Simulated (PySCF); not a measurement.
# singlet BPH4: levels of theory compared

We compute a comparison of 4 runs (BCCD(T)/STO-6G, CCSDT(Q)/STO-6G, CCSDTQ/STO-6G, QCISD(T)/STO-6G) of singlet BPH4. The job is set up through a Python script.

The results are computed with PySCF 2.14.0.

4 further runs of the same task are left out: 4 set aside as unsound or not needed.

**1. The structure to begin with**

BPH4 has 6 atoms, charge 0, and is taken as a singlet. SMILES of the parent species: `[BH2-]P`. The shape is that of a GFN2-xTB optimisation. That shape belongs to the parent species and isn't relaxed for this state.

Bond lengths: B1–P2 1.844 Å, B1–H3 1.195 Å, B1–H4 1.190 Å, P2–H5 1.440 Å, P2–H6 1.441 Å. Angles: B1–P2–H5 104.9°, B1–P2–H6 105.2°, P2–B1–H3 122.3°, P2–B1–H4 117.6°, H5–P2–H6 84.4°, H3–B1–H4 120.1°.

**2. The energy at BCCD(T)/STO-6G (run 1)**

The input, geometry.xyz:

```xyz
6

B      0.058330    -0.904490    -0.063420
P      0.594500     0.859390    -0.069700
H     -1.074820    -1.226640     0.137320
H      0.887520    -1.733390    -0.266300
H     -0.421990     1.553630    -0.816460
H     -0.043540     1.451500     1.078550
```

The input, input.py:

```python
from pyscf import gto, cc
from pyscf.cc.bccd import bccd_kernel_

molecule = gto.M(
    atom='geometry.xyz',
    verbose=4,
    basis='sto-6g',
    max_memory=1860,
)

myscf = molecule.RHF()
myscf.conv_tol = 1e-10
myscf.kernel()
if not myscf.converged:
    myscf = myscf.newton().run(myscf.mo_coeff, myscf.mo_occ)

mycc = cc.CCSD(myscf, frozen=6).run()
mycc = bccd_kernel_(mycc, diis=True)
e_t = mycc.ccsd_t()
energy = mycc.e_tot + e_t
print('E(%s) = %.9f' % ('BCCD(T)', energy))
```

Run with:

```console
OMP_NUM_THREADS=1 python input.py
```

What it wrote:

```text
PySCF version 2.14.0

[... 56 lines left out ...]
converged SCF energy = -366.440768850382
[... 12 lines left out ...]
Init t2, MP2 energy = -366.512307097203  E_corr(MP2) -0.071538246820565
[... 11 lines left out ...]
CCSD converged
[... 25 lines left out ...]
CCSD converged
[... 21 lines left out ...]
CCSD converged
[... 3 lines left out ...]
******** <class 'pyscf.cc.ccsd.CCSD'> ********
CC2 = 0
CCSD nocc = 6, nmo = 12
frozen orbitals 6
max_cycle = 50
direct = 0
conv_tol = 1e-07
conv_tol_normt = 1e-05
diis_space = 6
diis_start_cycle = 0
diis_start_energy_diff = 1e+09
Init E_corr(CCSD) = -0.103530488076763
cycle = 1  E_corr(CCSD) = -0.103537585291504  dE = -7.09721474e-06  norm(t1,t2) = 0.00021691
cycle = 2  E_corr(CCSD) = -0.103535647468239  dE = 1.93782326e-06  norm(t1,t2) = 3.31072e-05
cycle = 3  E_corr(CCSD) = -0.103535279515859  dE = 3.6795238e-07  norm(t1,t2) = 1.07907e-05
cycle = 4  E_corr(CCSD) = -0.103534976756833  dE = 3.02759027e-07  norm(t1,t2) = 3.56132e-06
cycle = 5  E_corr(CCSD) = -0.103534895686359  dE = 8.10704733e-08  norm(t1,t2) = 1.58131e-06
CCSD converged
E(CCSD) = -366.5434541572627  E_corr = -0.1035348956863593
BCC iter:    2  E:    -366.543454157263  dE:    1.020e-06  |t1|:    4.185e-06
CCSD(T) correction = -0.00089385627184953
E(BCCD(T)) = -366.544348014
```

It took 1.4 s on 1 thread of AMD EPYC 7R43 (Zen 3), shared host; peak memory 0.12 GiB.

**3. The energy at CCSDT(Q)/STO-6G (run 2)**

The input, input.py:

```python
from pyscf import gto, cc

mol = gto.M(
    atom=[
    ('B', (0.058330, -0.904490, -0.063420)),
    ('P', (0.594500, 0.859390, -0.069700)),
    ('H', (-1.074820, -1.226640, 0.137320)),
    ('H', (0.887520, -1.733390, -0.266300)),
    ('H', (-0.421990, 1.553630, -0.816460)),
    ('H', (-0.043540, 1.451500, 1.078550)),
],
    spin=0,
    max_memory=1860,
    basis='sto-6g',
    verbose=3,
    charge=0,
)

mf = mol.RHF()
mf.conv_tol = 1e-10
mf.kernel()
if not mf.converged:
    mf = mf.newton().run(mf.mo_coeff, mf.mo_occ)

mycc = cc.CCSDT(mf, frozen=6)
mycc.kernel()
e_bracket, e_q = mycc.ccsdt_q()
energy = mycc.e_tot + e_q
print('E = %.10f Eh' % energy)
```

Run with:

```console
OMP_NUM_THREADS=1 python input.py
```

What it wrote:

```text
converged SCF energy = -366.440768850382
_make_eris_incore_RCCSDT

WARN: A large `blksize` is being used, which may cause large memory consumption
      for storing contraction intermediates. If memory is sufficient, consider using
      `pyscf.cc.rccsdt_highm.RCCSDT` instead.

WARN: A large `blksize_oovv` is being used, which may cause large memory consumption
      for storing contraction intermediates. If memory is sufficient, consider using
      `pyscf.cc.rccsdt_highm.RCCSDT` instead.

WARN: A large `blksize_oooo` is being used, which may cause large memory consumption
      for storing contraction intermediates. If memory is sufficient, consider using
      `pyscf.cc.rccsdt_highm.RCCSDT` instead.

RCCSDT converged
E(RCCSDT) = -366.5446628157978   E_corr = -0.1038939654156632
E_corr(same-spin) = -0.00399545635598632
E_corr(oppo-spin) = -0.0998985090596768
_make_eris_incore_RCCSDT
E = -366.5446845197 Eh
```

Run time: 2 s. Hardware: 1 thread of AMD EPYC 7R43 (Zen 3), shared host; peak memory 0.12 GiB.

Run 3 isn't shown in full; the table further down has it.

**4. The energy at QCISD(T)/STO-6G (run 4)**

The input, mol.xyz:

```xyz
6

B      0.058330    -0.904490    -0.063420
P      0.594500     0.859390    -0.069700
H     -1.074820    -1.226640     0.137320
H      0.887520    -1.733390    -0.266300
H     -0.421990     1.553630    -0.816460
H     -0.043540     1.451500     1.078550
```

The input, calc.py:

```python
from pyscf import gto, cc

system = gto.M(
    atom='mol.xyz',
    charge=0,
    max_memory=1860,
    spin=0,
    verbose=3,
    basis='sto-6g',
)

mf = system.RHF()
mf.conv_tol = 1e-10
mf.kernel()
if not mf.converged:
    mf = mf.newton().run(mf.mo_coeff, mf.mo_occ)

mycc = cc.QCISD(mf, frozen=6)
mycc.kernel()
e_t = mycc.qcisd_t()
e_tot = mycc.e_tot + e_t
print('Final energy', e_tot)
```

Run with:

```console
OMP_NUM_THREADS=1 python calc.py
```

What it wrote:

```text
converged SCF energy = -366.440768850382
E(QCISD) = -366.5436402745206  E_corr = -0.1028714241383695
QCISD(T) correction = -0.000766815121401083
Final energy -366.54440708964194
```

It took 1.2 s on 1 thread of AMD EPYC 7R43 (Zen 3), shared host; peak memory 0.12 GiB.

**5. Overview of the runs**

```csv
run,level,energy (Eh),correlation energy (mEh),wall time
1,BCCD(T)/STO-6G,-366.544348,-103.6,1.4 s
2,CCSDT(Q)/STO-6G,-366.544685,-103.9,2 s
3,CCSDTQ/STO-6G,-366.544689,-103.9,31 s
4,QCISD(T)/STO-6G,-366.544407,-103.6,1.2 s
```

**6. What came out**

| quantity | value |
| --- | --- |
| run 4: total energy | -366.54441 Eh |
| run 4: dipole moment (Hartree–Fock density) | 0.75 D |
| run 4: HOMO energy (Hartree–Fock orbitals) | -7.01 eV |
| run 4: LUMO energy (Hartree–Fock orbitals) | 5.57 eV |
| run 4: HOMO–LUMO gap (Hartree–Fock orbitals) | 12.58 eV |
| run 4: correlation energy (6 core orbitals frozen) | -103.6 mEh |
| run 4: (T) correction | -0.77 mEh |
| run 4: T1 diagnostic | 0.009 |

**Reading.** In runs 1, 2, 3, 4 the basis is minimal, so the values are rough. All runs together took 36 s, the longest 31 s.
